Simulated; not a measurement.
in.yaml

```yaml
crystal:
  periodic: [false, false, false]
  atoms:
    - {symbol: Si, position_ang: [-0.086124, 0.000000, 0.000000]}
    - {symbol: H, position_ang: [-0.580995, 1.399708, 0.000000]}
    - {symbol: H, position_ang: [-0.580995, -0.699854, 1.212183]}
    - {symbol: H, position_ang: [-0.580995, -0.699854, -1.212183]}
    - {symbol: H, position_ang: [1.698876, 0.000000, 0.000000]}
    - {symbol: H, position_ang: [2.443876, 0.000000, 0.000000]}
basis:
  gaussian: {orbitals: cc-pVDZ, fitting: {mean_field: def2-universal-jkfit}}
magnetization: {spin_polarized: false, initial_magnetization: 1}
correlation: {active_space: {ras: {orbitals: [4, 1, 33], electrons: 9, max_holes: 2, max_particles: 2}, fixed_orbitals: true}}
```

```sh
$ dft run in.yaml --threads 1 --pin off --events-out ev --progress --plain --max-ram 2393MiB
```

Log:

```
218 factors; integrals over basis functions are off by at most 3.5e-1 eV
mean field evaluation 1: about -7937.2006 eV, gradient 9.6e0 eV
mean field evaluation 2: about -7937.8026 eV, gradient 2.5e0 eV
mean field evaluation 4: about -7937.8610 eV, gradient 1.5e-1 eV
mean field -7937.86135254 eV, -291.7110242302 hartree, gradient 1.1e-6 eV, S^2 0.750000; 0 other end points of the search recorded, 0 dependent functions left out
reference -7937.86135254 eV, -291.7110242302 hartree; 10, 9 occupied and 33, 34 virtual orbitals, 218 factors
state -7942.15555738 eV, -291.8688333473 hartree
Total energy: -7942.15555738 eV, -291.8688333473 hartree
```

Natural occupations: 1.9727 1.9681 1.9617 1.9617 0.9909 0.0198 0.0182 0.0182 0.0171 0.0085 0.0085 0.0079 0.0070 0.0070 0.0043 0.0040 0.0030 0.0030 0.0029 0.0029 0.0023 0.0023 0.0014 0.0014.

Ran on 1 thread of Intel Xeon Platinum 8488C, shared host: 1.2 s wall, 0.17 GiB peak host memory.
